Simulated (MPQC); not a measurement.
# singlet [BNH3]+, step by step

Wanted: a series of 13 runs (UHF/3-21G, UHF/6-31G, UHF/6-31+G*, UHF/6-31++G**, UHF/6-311++G**, UHF/6-311++G(2d,2p), UHF/6-311++G(3df,3pd)) of BH3N. 

Program for the calculation: MPQC 2.3.1.

### 1 The structure to begin with

The species is [BNH3]+ (5 atoms), meant as a singlet with charge +1. As SMILES of the parent species, `[BH]N`. The shape is that of a GFN2-xTB optimisation. This is one conformer, not always the lowest. That shape belongs to the parent species and isn't relaxed for this state.

Bond lengths: B1–N2 1.372 Å, B1–H3 1.172 Å, N2–H4 1.016 Å, N2–H5 1.009 Å. Angles: B1–N2–H4 124.6°, B1–N2–H5 124.7°, N2–B1–H3 121.6°, H4–N2–H5 110.8°.

### 2 A single-point energy at UHF/3-21G (run 1)

File run.in:

```
% BH3N
molecule<Molecule>: (
   symmetry = c1
   unit = angstrom
   { atoms geometry } = {
      B  [ 0.705780    -0.341620     0.539950 ]
      N  [ -0.168710     0.403420    -0.210620 ]
      H  [ 0.536730    -1.486940     0.723750 ]
      H  [ -1.006670     0.036070    -0.653090 ]
      H  [ -0.067120     1.389060    -0.399980 ]
   }
)
basis<GaussianBasisSet>: (
   name = "3-21G"
   molecule = $:molecule
   basisdir = "."
   puream = yes
)
mpqc: (
   checkpoint = no
   savestate = no
   restart = no
   do_energy = yes
   do_gradient = no
   optimize = no
   mole<UHF>: (
      molecule = $:molecule
      basis = $:basis
      total_charge = 1
      multiplicity = 1
      memory = 1000000000
      print_evals = yes
      print_npa = yes
      maxiter = 70
      value_accuracy = 1e-08
      guess_wavefunction<UHF>: (
         molecule = $:molecule
         total_charge = 1
         multiplicity = 1
         memory = 1000000000
         value_accuracy = 1e-3
         basis<GaussianBasisSet>: (
            name = "3-21G"
            molecule = $:molecule
         )
      )
   )
)
```

The basis set 3-21G is read from a file made from the Basis Set Exchange's data (not shown).

The run is started by

```bash
mpqc run.in > run.out
```

The log of the run:

```text
MPQC: Massively Parallel Quantum Chemistry
[...]
      USCF::init: total charge = 1
[...]
      iter     1 energy =  -79.3586118337 delta = 1.84865e-01
[...]
  <S^2>      = -0.000000
  total scf energy =  -80.1212248206
Value of the MolecularEnergy:  -80.1212248206
[...]
      symmetry = c1
[...]
      nbasis = 24
[...]
    nalpha = 7
    nbeta = 7
[...]
```

Run time: 0.26 s. Hardware: 1 thread of Arm Neoverse V1, shared host.

### 3 Doublet neutral BNH3: a single-point energy at UHF/6-31G (run 2)

run.in, as its differences from that of step 2:

```diff
@@ -13,3 +13,3 @@
 basis<GaussianBasisSet>: (
-   name = "3-21G"
+   name = "6-31G"
    molecule = $:molecule
@@ -28,4 +28,4 @@
       basis = $:basis
-      total_charge = 1
-      multiplicity = 1
+      total_charge = 0
+      multiplicity = 2
       memory = 1000000000
@@ -37,4 +37,4 @@
          molecule = $:molecule
-         total_charge = 1
-         multiplicity = 1
+         total_charge = 0
+         multiplicity = 2
          memory = 1000000000
```

The basis set 6-31G is read from a file made from the Basis Set Exchange's data (not shown).

The run is started by

```bash
mpqc run.in > run.out
```

The log of the run:

```text
MPQC: Massively Parallel Quantum Chemistry
[...]
      USCF::init: total charge = 0
[...]
      iter     1 energy =  -79.6972344685 delta = 1.90973e-01
[...]
  <S^2>      = 0.757062
  total scf energy =  -80.8216256182
Value of the MolecularEnergy:  -80.8216256182
[...]
      symmetry = c1
[...]
      nbasis = 24
[...]
    nalpha = 8
    nbeta = 7
[...]
```

It took 0.39 s on 1 thread of Arm Neoverse V1, shared host.

Runs 3 to 11 aren't shown in full; the table further down has their settings and results.

### 4 Doublet neutral BNH3: the energy at UHF/6-311++G(3df,3pd) (run 12)

run.in, as its differences from that of step 3:

```diff
@@ -13,3 +13,3 @@
 basis<GaussianBasisSet>: (
-   name = "6-31G"
+   name = "6-311++G(3df,3pd)"
    molecule = $:molecule
```

The basis set 6-311++G(3df,3pd) is read from a file made from the Basis Set Exchange's data (not shown).

The run is started by

```bash
mpqc run.in > run.out
```

The log of the run:

```text
MPQC: Massively Parallel Quantum Chemistry
[...]
      USCF::init: total charge = 0
[...]
      iter     1 energy =  -79.6972344685 delta = 1.90973e-01
[...]
  <S^2>      = 0.756470
  total scf energy =  -80.8845005351
Value of the MolecularEnergy:  -80.8845005351
[...]
      symmetry = c1
[...]
      nbasis = 132
[...]
    nalpha = 8
    nbeta = 7
[...]
```

Wall time 71 s (1 thread of Arm Neoverse V1, shared host); peak memory 0.5 GiB.

### 5 A single-point energy at UHF/6-311++G(3df,3pd) (run 13)

run.in, as its differences from that of step 4:

```diff
@@ -28,4 +28,4 @@
       basis = $:basis
-      total_charge = 0
-      multiplicity = 2
+      total_charge = 1
+      multiplicity = 1
       memory = 1000000000
@@ -37,4 +37,4 @@
          molecule = $:molecule
-         total_charge = 0
-         multiplicity = 2
+         total_charge = 1
+         multiplicity = 1
          memory = 1000000000
```

The basis set 6-311++G(3df,3pd) is read from a file made from the Basis Set Exchange's data (not shown).

The run is started by

```bash
mpqc run.in > run.out
```

The log of the run:

```text
MPQC: Massively Parallel Quantum Chemistry
[...]
      USCF::init: total charge = 1
[...]
      iter     1 energy =  -79.3586118337 delta = 1.84865e-01
[...]
  <S^2>      = -0.000000
  total scf energy =  -80.5948103901
Value of the MolecularEnergy:  -80.5948103901
[...]
      symmetry = c1
[...]
      nbasis = 132
[...]
    nalpha = 7
    nbeta = 7
[...]
```

It took 60 s on 1 thread of Arm Neoverse V1, shared host; peak memory 0.5 GiB.

### 6 All runs side by side

```
run                                level  partner  energy (Eh)  wall time
  1                            UHF/3-21G   cation   -80.121225     0.26 s
  2                            UHF/6-31G     base   -80.821626     0.39 s
  3                            UHF/6-31G   cation   -80.536681     0.35 s
  4    UHF/6-31+G* (spherical functions)     base   -80.851263      2.1 s
  5    UHF/6-31+G* (spherical functions)   cation   -80.561842        2 s
  6  UHF/6-31++G** (spherical functions)     base   -80.861049      7.5 s
  7  UHF/6-31++G** (spherical functions)   cation   -80.572138        6 s
  8                       UHF/6-311++G**     base   -80.877371       18 s
  9                       UHF/6-311++G**   cation   -80.587702       17 s
 10                  UHF/6-311++G(2d,2p)     base   -80.881417       31 s
 11                  UHF/6-311++G(2d,2p)   cation   -80.591420       24 s
 12                UHF/6-311++G(3df,3pd)     base   -80.884501       71 s
 13                UHF/6-311++G(3df,3pd)   cation   -80.594810       60 s
```

Convergence of the total energy of doublet BNH3 with the basis set, against the last point:

```
        basis set  from the last (mEh)  wall time
            6-31G              +62.875     0.39 s
          6-31+G*              +33.237      2.1 s
        6-31++G**              +23.452      7.5 s
       6-311++G**               +7.129       18 s
  6-311++G(2d,2p)               +3.083       31 s
6-311++G(3df,3pd)               +0.000       71 s
```

Convergence of the vertical ionisation energy (to the singlet cation) of doublet BNH3 with the basis set, against the last point:

```
        basis set  from the last (eV)  wall time
            6-31G             -0.1291     0.74 s
          6-31+G*             -0.0073      4.1 s
        6-31++G**             -0.0212       14 s
       6-311++G**             -0.0006       35 s
  6-311++G(2d,2p)             +0.0084       55 s
6-311++G(3df,3pd)             +0.0000    2.2 min
```

### 7 Outcome

| quantity | value |
| --- | --- |
| run 13, UHF/6-311++G(3df,3pd): total energy | -80.59481 Eh |
| vertical ionisation energy (to the singlet cation), UHF/6-31G | 7.754 eV |
| vertical ionisation energy (to the singlet cation), UHF/6-31+G* | 7.876 eV |
| vertical ionisation energy (to the singlet cation), UHF/6-31++G** | 7.862 eV |
| vertical ionisation energy (to the singlet cation), UHF/6-311++G** | 7.882 eV |
| vertical ionisation energy (to the singlet cation), UHF/6-311++G(2d,2p) | 7.891 eV |
| vertical ionisation energy (to the singlet cation), UHF/6-311++G(3df,3pd) | 7.883 eV |

In words: For the total energy of doublet BNH3 to stay within 10 mEh of the last point, 6-311++G** is the first point of the series from which all later ones do (18 s against 71 s). For the vertical ionisation energy (to the singlet cation) of doublet BNH3 to stay within 0.1 eV of the last point, 6-31+G* is the first point of the series from which all later ones do (4.1 s against 2.2 min). For the vertical ionisation energy (to the singlet cation) of doublet BNH3 to stay within 0.02 eV of the last point, 6-311++G** is the first point of the series from which all later ones do (35 s against 2.2 min). All runs together took 4 min, the longest 71 s.
